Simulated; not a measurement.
For C (R-3m, No. 166, 4 atoms in the primitive cell, a and c of the larger hexagonal cell; start mp-2516584; a stacking variant of graphite, with six flat layers along c), PBE (plane waves, PAW) gives:

```
Property                           Value
------------------------------  --------
equilibrium lattice constant a   2.467 Å
c axis length                   26.420 Å
```

Question: What does r²SCAN-D4 (plane waves, PAW) give for the same quantities?

Answer: 
- lattice constant a: 2.453 Å (decreases by 0.6 %)
- lattice parameter c: 20.803 Å (falls by 21 %)

Changes are worked out from the printed values. PBE lacks the long-range dispersion that holds graphite's layers together, so its c is far too long; D4 adds this attraction. Within the layers, covalent bonds set a, which hardly changes.

Unless a cell is named, each level is at its own relaxed cell (PBE 11.60, r²SCAN-D4 9.03 Å³/atom).

Caveats: the relaxation could not lower the start's symmetry, so the cell can be a saddle point above a distorted one (PBE, r²SCAN-D4). The program's density-functional and Hartree–Fock values are scalar-relativistic unless marked +SOC, with PAW data made under PBE.

A start named mp-… is a Materials Project structure, which need not be a measured phase.
